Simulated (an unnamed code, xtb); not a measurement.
One start relaxed at several levels (xtb for GFN2-xTB, else the unnamed code in def2-TZVP; correlated levels with the program's default frozen cores; the unnamed code runs restricted): SiH4, start shape: square pyramidal with the centre at the apex.

```xyz
5

Si     0.1424     0.3019     0.3178
H     -0.1008     0.8335    -0.9137
H     -1.2088     0.1374     0.2442
H      0.0296    -0.9844     0.7549
H      1.1376    -0.2883    -0.4030
```
Charge 0, spin multiplicity 1.

The start has C4v symmetry. The GFN2-xTB run kept the fourfold axis and so stopped first at the square planar (D4h) saddle; the HF, MP2 and CCSD(T) runs lost that axis in their first step and went straight to the tetrahedron, which does not show that these levels lack such a saddle. Saddle points are followed down their imaginary modes. Bonds are judged by distance (1.2 times the sum of covalent radii, 1.32 for bridging hydrogen, 1.5 where pieces are held stiffly; atoms across a flat four-ring of two O, N, S or halogen bridges, and doubly bridged s-block atoms, are not joined).

```
level            first stationary point  lowering from it (kcal/mol)          final structure  point group  Si–H bonds (Å)  lowest mode (cm⁻¹)  rough cost (core-s, shared machine)
--------  -----------------------------  ---------------------------  -----------------------  -----------  --------------  ------------------  -----------------------------------
GFN2-xTB  first-order saddle, 731i cm⁻¹                         30.0  same bonds, tetrahedral           Td           1.461                 792                                    -
HF                              minimum                          0.0  same bonds, tetrahedral           Td           1.475                1011                                    7
MP2                             minimum                          0.0  same bonds, tetrahedral           Td           1.477                 950                                   10
CCSD(T)                         minimum                          0.0  same bonds, tetrahedral           Td           1.481                 930                                   50
```
